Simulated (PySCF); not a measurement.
Species: C4H8F (doublet state).
Structure used (GFN2-xTB), in Å, numbered top down from 1:
```
atom  x, y, z in Å
C1    -1.6826   -0.1829    0.6278
C2    -0.1912   -0.4597    0.5086
C3     0.5007    0.5816   -0.4060
C4     1.9376    0.3214   -0.5757
F5     2.2916   -0.6555   -1.4381
H6    -2.1510   -0.9191    1.2768
H7    -1.8564    0.8057    1.0470
H8    -2.1621   -0.2322   -0.3472
H9    -0.0302   -1.4548    0.0909
H10    0.2723   -0.4280    1.4963
H11    0.3686    1.5741    0.0285
H12    0.0126    0.5525   -1.3831
H13    2.6857    0.4973    0.1780
```

The hyperfine couplings belong to this conformer and change with its torsions.

The species is `CCC[CH]F` [radical].

The calculation used UKS B3LYP, pcH-1 on C F H, non-relativistic, mean-field spin-orbit, GIAO in PySCF. One conformer (not necessarily the lowest) at the GFN2-xTB geometry, without solvent, vibrations or thermal averaging. A GFN2-xTB geometry isn't a minimum of the functional, and hyperfine couplings can be far from their values at a DFT geometry. The SCF solution wasn't tested for stability.

Mulliken spin populations: C1 +0.010, C2 +0.056, C3 -0.067, C4 +0.953, F5 +0.069, H6 +0.002, H7 0.000, H8 0.000, H9 -0.005, H10 0.000, H11 +0.008, H12 +0.015, H13 -0.038.

Q: What dipolar couplings does the calculation give for H6, H7, H8, H9, H10, H11, H12?

A: 
```tsv
atom	position	distance from C4 (Å)	T1 (MHz)	T2	T3
H6	4 bonds from C4	4.66	-1.49	-0.51	2.00
H7	4 bonds from C4	4.15	-1.62	-0.83	2.45
H8	4 bonds from C4	4.14	-1.67	-0.73	2.40
H9	γ, 3 bonds from C4	2.73	-5.16	-1.66	6.82
H10	γ, 3 bonds from C4	2.76	-5.41	-2.09	7.50
H11	β, 2 bonds from C4	2.10	-6.01	-4.68	10.68
H12	β, 2 bonds from C4	2.10	-5.54	-4.76	10.30
```

Q: Estimate them with point dipoles: put each population ρk at its nucleus, leave out the nucleus itself and the atom bound to it, and sum T = Σ [ρk/(2S)]·C·(3 n nᵀ − 1)/r³ with C = μ0 gₑ μB g_N μN/(4π h) = 79.06 MHz Å³.

A: 
| atom | T1 (MHz) | T2 | T3 | T3, computed | difference in T3 (%) |
| --- | --- | --- | --- | --- | --- |
| H6 | -1.10 | -1.08 | 2.18 | 2.00 | +9 |
| H7 | -1.35 | -1.02 | 2.36 | 2.45 | -4 |
| H8 | -1.40 | -1.00 | 2.39 | 2.40 | 0 |
| H9 | -3.63 | -3.37 | 7.00 | 6.82 | +3 |
| H10 | -3.35 | -3.25 | 6.61 | 7.50 | -12 |
| H11 | -8.45 | -7.48 | 15.93 | 10.68 | +49 |
| H12 | -8.50 | -7.56 | 16.06 | 10.30 | +56 |

In T3 the estimate is closest for H8 (0 %, 4.14 Å from C4) and worst for H12 (+56 %, 2.10 Å).

Q: If all the spin sat on C4, T∥ = 2C/r³. What distance does the computed T3 of H8 then imply?

A: r = (2 × 79.06/2.40)^(1/3) = 4.04 Å, against 4.14 Å in the structure.

Timing: the PySCF run behind this (13 atoms in its input) took 65 s (wall time) on one thread of Intel Xeon at 2.5 GHz, with a peak memory of 0.73 GiB. The host was shared, so the time is rough.
